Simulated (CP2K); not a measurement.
**PBE/TZV2P-MOLOPT-PBE-GTH (core potential) run of C3H6F2 (1,3-difluoropropane)**

What is the energy change on altering one bond length of C3H6F2 (1,3-difluoropropane) at PBE/TZV2P-MOLOPT-PBE-GTH (core potential)? 

Program for the calculation: CP2K 2026.2.

## Step 1: The structure to begin with

The species is C3H6F2 (11 atoms), meant as a singlet with charge 0. As SMILES, `FCCCF`. The coordinates come from a PBE0-D4/def2-TZVP relaxation. This is one conformer, not always the lowest.

Bond lengths: F1–C2 1.383 Å, C2–C3 1.509 Å, C3–C4 1.507 Å, C4–F5 1.386 Å, C2–H6 1.096 Å, C2–H7 1.093 Å, C3–H8 1.093 Å, C3–H9 1.095 Å, C4–H10 1.095 Å, C4–H11 1.093 Å. Some angles: F1–C2–C3 109.8°, C2–C3–C4 112.4°, C3–C4–F5 110.3°, F1–C2–H6 107.7°, F1–C2–H7 107.9°, C3–C2–H6 111.1°, C3–C2–H7 111.3°, C2–C3–H8 109.6°, C2–C3–H9 109.3°, C4–C3–H8 109.6°.

## Step 2: The energy at PBE/TZV2P-MOLOPT-PBE-GTH (core potential)

mol.inp reads:

```
&GLOBAL
  PROJECT mol
  RUN_TYPE ENERGY
  PRINT_LEVEL MEDIUM
&END GLOBAL
&FORCE_EVAL
  METHOD QS
  &DFT
    BASIS_SET_FILE_NAME BASIS_MOLOPT_UZH
    POTENTIAL_FILE_NAME POTENTIAL_UZH
    CHARGE 0
    MULTIPLICITY 1
    &QS
      METHOD GPW
      EPS_DEFAULT 1.0E-10
    &END QS
    &MGRID
      CUTOFF 400
      REL_CUTOFF 50
      NGRIDS 4
    &END MGRID
    # cluster boundary conditions
    &POISSON
      PERIODIC NONE
      POISSON_SOLVER MULTIPOLE
    &END POISSON
    # SCF settings
    &SCF
      SCF_GUESS ATOMIC
      EPS_SCF 1.0E-06
      MAX_SCF 80
      ADDED_MOS 3
      &DIAGONALIZATION
        ALGORITHM STANDARD
      &END DIAGONALIZATION
      &MIXING
        METHOD PULAY_MIXING
        ALPHA 0.2
        NBUFFER 4
      &END MIXING
    &END SCF
    # functional
    &XC
      &XC_FUNCTIONAL PBE
      &END XC_FUNCTIONAL
    &END XC
    &PRINT
      &MOMENTS
        PERIODIC F
        REFERENCE COM
        MAX_MOMENT 1
      &END MOMENTS
      &MO ON
        ENERGIES T
        OCCUPATION_NUMBERS T
        NDIGITS 6
        &EACH
          QS_SCF 0
        &END EACH
        ADD_LAST NUMERIC
      &END MO
      &HIRSHFELD OFF
      &END HIRSHFELD
    &END PRINT
  &END DFT
  # atoms, cell and kinds
  &SUBSYS
    # vacuum box
    &CELL
      ABC [angstrom] 10.9 10.6 9.9
      PERIODIC NONE
    &END CELL
    &COORD
      F      3.480000     6.740800     4.884400
      C      4.729100     6.308800     5.292100
      C      5.069400     5.009300     4.603700
      C      6.411900     4.469900     5.026200
      F      7.420000     5.348300     4.660300
      H      4.699900     6.183400     6.380100
      H      5.452400     7.089900     5.045600
      H      5.056200     5.153800     3.519900
      H      4.306300     4.261900     4.844400
      H      6.470600     4.340000     6.112300
      H      6.617800     3.510100     4.545600
    &END COORD
    &KIND F
      BASIS_SET TZV2P-MOLOPT-PBE-GTH-q7
      POTENTIAL GTH-PBE-q7
    &END KIND
    &KIND C
      BASIS_SET TZV2P-MOLOPT-PBE-GTH-q4
      POTENTIAL GTH-PBE-q4
    &END KIND
    &KIND H
      BASIS_SET TZV2P-MOLOPT-PBE-GTH-q1
      POTENTIAL GTH-PBE-q1
    &END KIND
  &END SUBSYS
&END FORCE_EVAL
```

Command:

```console
$ OMP_NUM_THREADS=1 cp2k.psmp -i mol.inp -o mol.out
```

Log:

```text
CP2K| version string:                                       CP2K version 2026.2
[...]
 GLOBAL| Method name                                                        CP2K
[...]
 GLOBAL| Run type                                                         ENERGY
[...]
 DFT| Spin restricted Kohn-Sham (RKS) calculation                            RKS
 DFT| Multiplicity                                                             1
[...]
 DFT| Charge                                                                   0
[...]
 FUNCTIONAL| PBE:
 QS| Method:                                                                 GPW
[...]
 QS| Density cutoff [a.u.]:                                                200.0
[...]
 QS| Relative density cutoff [a.u.]:                                        25.0
[...]
                             - Atoms:                                         11
[...]
                             - Spherical basis functions:                    229
[...]
 Number of electrons:                                                         32
[...]
     1 NoMix/Diag. 0.20E+00    1.6     0.89886870       -68.7874357960 -6.88E+01
[...]
    25 Pulay/Diag. 0.20E+00    1.9     0.00000049       -69.1181335204 -1.71E-07
  *** SCF run converged in    25 steps ***
[...]
  Overlap energy of the core charge distribution:               0.00000175550393
  Self energy of the core charge distribution:               -177.13952713086130
  Core Hamiltonian energy:                                     51.91326630490919
  Hartree energy:                                              72.86272383279305
  Exchange-correlation energy:                                -16.75459828276085
  Total energy:                                               -69.11813352041594
[...]
                     Mulliken Population Analysis
 #  Atom  Element  Kind  Atomic population                           Net charge
       1     F        1          7.333163                             -0.333163
       2     C        2          3.603250                              0.396750
       3     C        2          3.650467                              0.349533
       4     C        2          3.611263                              0.388737
       5     F        1          7.335628                             -0.335628
       6     H        3          1.062812                             -0.062812
       7     H        3          1.049192                             -0.049192
       8     H        3          1.112504                             -0.112504
       9     H        3          1.119974                             -0.119974
      10     H        3          1.069548                             -0.069548
      11     H        3          1.052199                             -0.052199
 # Total charge                             32.000000                 -0.000000
[...]
  Dipole moment [Debye]
    X=  0.2106432E+00 Y= -0.1729075E+01 Z=  0.7518024E+00  Total=      1.8971763
 ENERGY| Total FORCE_EVAL ( QS ) energy [hartree]            -69.118133520415938
[...]
```

It took 50 s on 1 thread of Intel Xeon Platinum 8488C (Sapphire Rapids), shared host; peak memory 1.2 GiB.

## Step 3: The distorted shape at the same level

molecule.xyz reads:

```xyz
11

F     -2.015456     1.627666    -0.003818
C     -0.766356     1.195666     0.403882
C     -0.375000    -0.298800    -0.387800
C      0.967500    -0.838200     0.034700
F      1.975600     0.040200    -0.331200
H     -0.795556     1.070266     1.491882
H     -0.043056     1.976766     0.157382
H     -0.388200    -0.154300    -1.471600
H     -1.138100    -1.046200    -0.147100
H      1.026200    -0.968100     1.120800
H      1.173400    -1.798000    -0.445900
```

run.inp reads:

```
&GLOBAL
  PROJECT run
  RUN_TYPE ENERGY
  PRINT_LEVEL MEDIUM
&END GLOBAL

&FORCE_EVAL
  METHOD QS
  &DFT
    BASIS_SET_FILE_NAME BASIS_MOLOPT_UZH
    POTENTIAL_FILE_NAME POTENTIAL_UZH
    CHARGE 0
    MULTIPLICITY 1
    &QS
      METHOD GPW
      EPS_DEFAULT 1.0E-10
    &END QS
    &MGRID
      CUTOFF 400
      REL_CUTOFF 50
      NGRIDS 4
    &END MGRID
    &POISSON
      PERIODIC NONE
      POISSON_SOLVER MULTIPOLE
    &END POISSON
    &SCF
      SCF_GUESS ATOMIC
      EPS_SCF 1.0E-06
      MAX_SCF 30
      &OT ON
        MINIMIZER CG
        PRECONDITIONER FULL_SINGLE_INVERSE
      &END OT
      &OUTER_SCF
        EPS_SCF 1.0E-06
        MAX_SCF 8
      &END OUTER_SCF
    &END SCF
    &XC
      &XC_FUNCTIONAL PBE
      &END XC_FUNCTIONAL
    &END XC
    &PRINT
      &MOMENTS
        PERIODIC F
        REFERENCE COM
        MAX_MOMENT 1
      &END MOMENTS
      &MO_CUBES
        NLUMO 3
        NHOMO -1
        WRITE_CUBE F
      &END MO_CUBES
      &HIRSHFELD OFF
      &END HIRSHFELD
    &END PRINT
  &END DFT
  &SUBSYS
    &CELL
      ABC [angstrom] 11 10.8 10
      PERIODIC NONE
    &END CELL
    &TOPOLOGY
      COORD_FILE_NAME molecule.xyz
      COORD_FILE_FORMAT XYZ
      &CENTER_COORDINATES
      &END CENTER_COORDINATES
    &END TOPOLOGY
    &KIND F
      BASIS_SET TZV2P-MOLOPT-PBE-GTH-q7
      POTENTIAL GTH-PBE-q7
    &END KIND
    &KIND C
      BASIS_SET TZV2P-MOLOPT-PBE-GTH-q4
      POTENTIAL GTH-PBE-q4
    &END KIND
    &KIND H
      BASIS_SET TZV2P-MOLOPT-PBE-GTH-q1
      POTENTIAL GTH-PBE-q1
    &END KIND
  &END SUBSYS
&END FORCE_EVAL
```

Command:

```console
$ OMP_NUM_THREADS=1 cp2k.psmp run.inp > run.out
```

Log, shortened:

```text
CP2K| version string:                                       CP2K version 2026.2
[...]
 GLOBAL| Method name                                                        CP2K
[...]
 GLOBAL| Run type                                                         ENERGY
[...]
 DFT| Spin restricted Kohn-Sham (RKS) calculation                            RKS
 DFT| Multiplicity                                                             1
[...]
 DFT| Charge                                                                   0
[...]
 FUNCTIONAL| PBE:
 QS| Method:                                                                 GPW
[...]
 QS| Density cutoff [a.u.]:                                                200.0
[...]
 QS| Relative density cutoff [a.u.]:                                        25.0
[...]
                             - Atoms:                                         11
[...]
                             - Spherical basis functions:                    229
[...]
 Number of electrons:                                                         32
[...]
     1 OT CG       0.80E-01    2.0     0.09446661       -65.5037881293 -6.55E+01
[...]
     2 OT CG       0.17E+00    2.6     0.00000071       -69.1033770678 -5.26E-10
  *** SCF run converged in     2 steps ***
[...]
  Overlap energy of the core charge distribution:               0.00000174117973
  Self energy of the core charge distribution:               -177.13952713086130
  Core Hamiltonian energy:                                     51.65772541297836
  Hartree energy:                                              73.05520452888365
  Exchange-correlation energy:                                -16.67678161994474
  Total energy:                                               -69.10337706776431
[...]
                     Mulliken Population Analysis
 #  Atom  Element  Kind  Atomic population                           Net charge
       1     F        1          7.306909                             -0.306909
       2     C        2          3.670950                              0.329050
       3     C        2          3.724658                              0.275342
       4     C        2          3.616558                              0.383442
[...]
  Dipole moment [Debye]
    X=  0.1262061E+00 Y= -0.1639200E+01 Z=  0.7841886E+00  Total=      1.8214986
[...]
 HOMO - LUMO gap [eV] :    8.124057
 ENERGY| Total FORCE_EVAL ( QS ) energy [hartree]            -69.103377067764313
[...]
```

It took 1.9 min on 1 thread of Intel Xeon Platinum 8488C (Sapphire Rapids), shared host; peak memory 0.96 GiB.

## Step 4: Outcome

At PBE/TZV2P-MOLOPT-PBE-GTH (core potential):

| quantity | value |
| --- | --- |
| first shape: total energy | -69.11813 Eh |
| first shape: dipole moment | 1.90 D |
| first shape: HOMO energy | -7.64 eV |
| first shape: LUMO energy | 0.77 eV |
| first shape: HOMO–LUMO gap | 8.41 eV |
| distorted shape: total energy | -69.10338 Eh |
| distorted shape: dipole moment | 1.82 D |
| distorted shape: HOMO energy | -7.36 eV |
| distorted shape: LUMO energy | 0.76 eV |
| distorted shape: HOMO–LUMO gap | 8.12 eV |
| energy change with the C2–C3 bond stretched from 1.509 to 1.736 Å | 0.402 eV |

What this shows: With the C2–C3 bond stretched from 1.509 to 1.736 Å the energy rises by 0.40 eV (38.7 kJ/mol). The first shape isn't relaxed at this level, so the change isn't measured from a minimum.
